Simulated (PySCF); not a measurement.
**CCSDT/STO-3G run of C2H− (SMILES [C-]#C)**

Aim: the vertical ionisation energy of C2H− at CCSDT/STO-3G, from 2 runs. 

Program for the calculation: PySCF 2.14.0.

### Step 1. The system as given

C2H−: 3 atoms, total charge -1, spin state singlet. SMILES: `[C-]#C`. Geometry: relaxed at PBE0-D4/def2-TZVPD.

Bond lengths: C1–C2 1.239 Å, C2–H3 1.071 Å. Angles: C1–C2–H3 180.0°.

### Step 2. The energy at CCSDT/STO-3G

run.py

```python
from pyscf import gto, scf, cc

system = gto.M(
    atom=[
    ('C', (0.629700, 0.896400, 0.445600)),
    ('C', (-0.029800, -0.042400, -0.020900)),
    ('H', (-0.599900, -0.854000, -0.424700)),
],
    max_memory=1860,
    charge=-1,
    basis='sto-3g',
    verbose=4,
)

mf = scf.RHF(system)
mf.conv_tol = 1e-10
mf.kernel()
if not mf.converged:
    mf = mf.newton().run(mf.mo_coeff, mf.mo_occ)

mycc = cc.CCSDT(mf, frozen=2)
mycc.kernel()
e_final = mycc.e_tot
print('Final energy', e_final)
```

The run is started by

```
$ OMP_NUM_THREADS=1 python run.py
```

Output:

```text
PySCF version 2.14.0

[INPUT] num. atoms = 3
[INPUT] num. electrons = 14
[INPUT] charge = -1
[INPUT] spin (= nelec alpha-beta = 2S) = 0
[INPUT] symmetry False subgroup None
[INPUT] Mole.unit = angstrom
[INPUT] Symbol           X                Y                Z      unit          X                Y                Z       unit  Magmom
[INPUT]  1 C      0.629700000000   0.896400000000   0.445600000000 AA    1.189960540639   1.693950498060   0.842061961106 Bohr   0.0
[INPUT]  2 C     -0.029800000000  -0.042400000000  -0.020900000000 AA   -0.056313838512  -0.080124387682  -0.039495276003 Bohr   0.0
[INPUT]  3 H     -0.599900000000  -0.854000000000  -0.424700000000 AA   -1.133646702127  -1.613826110379  -0.802566685103 Bohr   0.0

nuclear repulsion = 19.7214800515504
number of shells = 7
number of NR pGTOs = 33
number of NR cGTOs = 11
basis = sto-3g
ecp = {}

******** <class 'pyscf.scf.hf.RHF'> ********
method = RHF
initial guess = minao
damping factor = 0
level_shift factor = 0
DIIS = <class 'pyscf.scf.diis.CDIIS'>
diis_start_cycle = 1
diis_space = 8
diis_damp = 0
SCF conv_tol = 1e-10
SCF conv_tol_grad = None
SCF max_cycles = 50
direct_scf = True
direct_scf_tol = 1e-13
Set gradient conv threshold to 1e-05
Initial guess from minao.
init E= -75.2761315254027
  HOMO = -0.199672235061418  LUMO = 0.272650577349322  gap/eV = 12.85256
cycle= 1 E= -75.0191685992351  delta_E= 0.257  |g|= 0.313  |ddm|= 2.48
  HOMO = 0.124225338377386  LUMO = 0.845206210097877  gap/eV = 19.61889
cycle= 2 E= -75.048911110153  delta_E= -0.0297  |g|= 0.201  |ddm|= 0.557
  HOMO = 0.0869505870788546  LUMO = 0.82063431379275  gap/eV = 19.96455
cycle= 3 E= -75.0595715410237  delta_E= -0.0107  |g|= 0.0465  |ddm|= 0.284
  HOMO = 0.0700342027909197  LUMO = 0.810188487766314  gap/eV = 20.14062
cycle= 4 E= -75.0605366928585  delta_E= -0.000965  |g|= 0.00831  |ddm|= 0.0809
  HOMO = 0.0717957721243234  LUMO = 0.811788620329731  gap/eV = 20.13623
cycle= 5 E= -75.0605817170468  delta_E= -4.5e-05  |g|= 0.00168  |ddm|= 0.0327
  HOMO = 0.0719178281830812  LUMO = 0.81188165450933  gap/eV = 20.13544
cycle= 6 E= -75.0605825983061  delta_E= -8.81e-07  |g|= 0.00011  |ddm|= 0.00384
  HOMO = 0.0719106597118228  LUMO = 0.811863178557402  gap/eV = 20.13513
cycle= 7 E= -75.0605826023179  delta_E= -4.01e-09  |g|= 7.91e-06  |ddm|= 0.00022
  HOMO = 0.0719101413040841  LUMO = 0.811861835783497  gap/eV = 20.13511
cycle= 8 E= -75.0605826023351  delta_E= -1.73e-11  |g|= 6.2e-07  |ddm|= 1.34e-05
  HOMO = 0.0719101596222045  LUMO = 0.81186195967264  gap/eV = 20.13511
Extra cycle  E= -75.0605826023352  delta_E= -2.84e-14  |g|= 4.99e-07  |ddm|= 1.42e-06
converged SCF energy = -75.0605826023352

******** <class 'pyscf.cc.rccsdt.RCCSDT'> ********
RCCSDT nocc = 5, nmo = 9
Allocating only the i<=j<=k part of the T3 amplitude in memory
frozen orbitals 2
max_cycle = 50
conv_tol = 1e-07
conv_tol_normt = 1e-06
diis with the T3 amplitude
diis_space = 6
diis_start_cycle = 0
diis_start_energy_diff = 1e+09
einsum_backend: numpy
_make_eris_incore_RCCSDT
blksize  5    blksize_oovv  4    blksize_oooo  4    blksize_vvvv  1

WARN: A large `blksize` is being used, which may cause large memory consumption
      for storing contraction intermediates. If memory is sufficient, consider using
      `pyscf.cc.rccsdt_highm.RCCSDT` instead.

WARN: A large `blksize_oovv` is being used, which may cause large memory consumption
      for storing contraction intermediates. If memory is sufficient, consider using
      `pyscf.cc.rccsdt_highm.RCCSDT` instead.

WARN: A large `blksize_oooo` is being used, which may cause large memory consumption
      for storing contraction intermediates. If memory is sufficient, consider using
      `pyscf.cc.rccsdt_highm.RCCSDT` instead.

Approximate memory usage estimate
    T3 memory                17.5 KB
    R3 memory                17.5 KB
    Symmetrized T3 memory    15.0 KB
    ERIs memory              51.3 KB
    T1-ERIs memory           51.3 KB
    Intermediates memory     51.3 KB
    Block workspace          72.0 KB
    T3 einsum buffer         72.0 KB
Total estimated memory        348 KB
Init t2, MP2 energy = -75.200547697694  E_corr(MP2) -0.139965095359
Init E_corr(RCCSDT) = -0.139965095359253
cycle =  1  E_corr(RCCSDT) = -0.140860771118  dE = -8.956757585769e-04  norm(d tamps) = 5.44124866e-02
cycle =  2  E_corr(RCCSDT) = -0.149767585702  dE = -8.906814583697e-03  norm(d tamps) = 3.03513421e-02
cycle =  3  E_corr(RCCSDT) = -0.150860138999  dE = -1.092553297846e-03  norm(d tamps) = 1.20804718e-02
cycle =  4  E_corr(RCCSDT) = -0.153458600362  dE = -2.598461362226e-03  norm(d tamps) = 7.13590536e-03
cycle =  5  E_corr(RCCSDT) = -0.153496351766  dE = -3.775140483381e-05  norm(d tamps) = 1.38926013e-03
cycle =  6  E_corr(RCCSDT) = -0.153476807875  dE =  1.954389176220e-05  norm(d tamps) = 4.56641545e-04
cycle =  7  E_corr(RCCSDT) = -0.153473314357  dE =  3.493517549219e-06  norm(d tamps) = 1.24475615e-04
cycle =  8  E_corr(RCCSDT) = -0.153477136795  dE = -3.822437655870e-06  norm(d tamps) = 3.76137758e-05
cycle =  9  E_corr(RCCSDT) = -0.153475257158  dE =  1.879636977065e-06  norm(d tamps) = 1.46713702e-05
cycle = 10  E_corr(RCCSDT) = -0.153475573100  dE = -3.159422091170e-07  norm(d tamps) = 6.21113156e-06
cycle = 11  E_corr(RCCSDT) = -0.153475571933  dE =  1.166750390746e-09  norm(d tamps) = 2.50235105e-06
cycle = 12  E_corr(RCCSDT) = -0.153475711880  dE = -1.399468874119e-07  norm(d tamps) = 1.04009944e-06
cycle = 13  E_corr(RCCSDT) = -0.153475756862  dE = -4.498165254163e-08  norm(d tamps) = 4.61862031e-07
RCCSDT converged
E(RCCSDT) = -75.21405835919695   E_corr = -0.1534757568617992
E_corr(same-spin) = -0.0215795845857286
E_corr(oppo-spin) = -0.131896172276071
Final energy -75.21405835919695
```

It took 1.2 s on 1 thread of AMD EPYC 7R43 (Zen 3), shared host; peak memory 0.098 GiB.

### Step 3. Doublet neutral C2H at the same level

input.py

```python
from pyscf import gto, scf, cc

mol = gto.M(
    atom='''
C    0.629700   0.896400   0.445600
C   -0.029800  -0.042400  -0.020900
H   -0.599900  -0.854000  -0.424700
''',
    max_memory=1860,
    spin=1,
    basis='sto-3g',
    verbose=3,
)

mf = scf.UHF(mol)
mf.conv_tol = 1e-10
mf.kernel()
if not mf.converged:
    mf = mf.newton().run(mf.mo_coeff, mf.mo_occ)

mycc = cc.CCSDT(mf, frozen=2)
mycc.kernel()
energy = mycc.e_tot
print('E = %.10f Eh' % energy)
```

The run is started by

```
$ OMP_NUM_THREADS=1 python input.py
```

Output:

```text
converged SCF energy = -75.1511597894078  <S^2> = 0.78508262  2S+1 = 2.0347802
_make_eris_incore_UCCSDT

WARN: A large `blksize_v_aaa` is being used, which may cause large memory consumption
      for storing contraction intermediates. If memory is sufficient, consider using
      `pyscf.cc.uccsdt_highm.UCCSDT` instead.

WARN: A large `blksize_v_aab` is being used, which may cause large memory consumption
      for storing contraction intermediates. If memory is sufficient, consider using
      `pyscf.cc.uccsdt_highm.UCCSDT` instead.

UCCSDT converged
E(UCCSDT) = -75.2722471764457   E_corr = -0.1210873870379162
E_corr(same-spin) = -0.017114414310763
E_corr(oppo-spin) = -0.103972972727153
E = -75.2722471764 Eh
```

Run time: 1.6 s. Hardware: 1 thread of AMD EPYC 7R43 (Zen 3), shared host; peak memory 0.094 GiB.

### Step 4. Outcome

At CCSDT/STO-3G, 2 core orbitals frozen:

```
                                                                       quantity         value
                                                     singlet C2H−: total energy  -75.21406 Eh
                              singlet C2H−: HOMO energy (Hartree–Fock orbitals)       1.96 eV
                              singlet C2H−: LUMO energy (Hartree–Fock orbitals)      22.09 eV
                            singlet C2H−: HOMO–LUMO gap (Hartree–Fock orbitals)      20.14 eV
                      singlet C2H−: correlation energy (2 core orbitals frozen)    -153.5 mEh
                                                    singlet C2H−: T1 diagnostic         0.010
                                              doublet neutral C2H: total energy  -75.27225 Eh
                      doublet neutral C2H: dipole moment (Hartree–Fock density)        2.18 D
doublet neutral C2H: HOMO energy (Hartree–Fock orbitals) (highest over α and β)      -9.54 eV
 doublet neutral C2H: LUMO energy (Hartree–Fock orbitals) (lowest over α and β)       2.87 eV
               doublet neutral C2H: correlation energy (2 core orbitals frozen)    -121.1 mEh
                                                      doublet neutral C2H: ⟨S²⟩         0.785
                                             doublet neutral C2H: T1 diagnostic         0.021
                            vertical ionisation energy (to the doublet neutral)     -1.583 eV
```

The species is unbound against losing an electron at this level, by 1.58 eV (−37 kcal/mol); missing correlation or diffuse functions can give that sign where the real anion is bound. The HOMO of this anion lies above zero, so its frontier levels hang on the basis. Mulliken charges (singlet C2H−) of the mean-field density run from -0.49 on C2 to -0.07 on H3; they depend strongly on the basis. The HOMO (singlet C2H−) lies at positive energy, 1.96 eV: the electron is unbound at this level or held by a compact basis; values depend on the basis.
